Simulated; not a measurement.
# How the smallest direct gap on the k points sampled of tetradymite Bi2Te3 moves with the method

No measured gap is used here.

| level (code) | value (eV) | cell (Å³/atom) |
|---|---|---|
| LDA+SOC | 0.11 | 33.87 |
| PBE+SOC | 0.11 | 33.87 |
| PBE-D3(BJ) | 0.26 | 33.66 |
| HSE06+SOC | ___ | 33.87 |

Question: Complete the blanks.

Answer: 
- HSE06+SOC, value (eV): 0.21

At these levels the smallest gap is indirect and lower: LDA+SOC 0.05 eV, PBE+SOC 0.07 eV. Computed values are for a static lattice. Spin–orbit coupling is included only where a level's name says +SOC; with heavier elements it mostly lowers gaps and can invert bands.  Values are at the measured cell; PBE-D3(BJ) at the level's own relaxed cell. Cutoffs and k meshes differ between the levels. The program's density-functional and Hartree–Fock values are scalar-relativistic unless marked +SOC, with PAW data made under PBE.
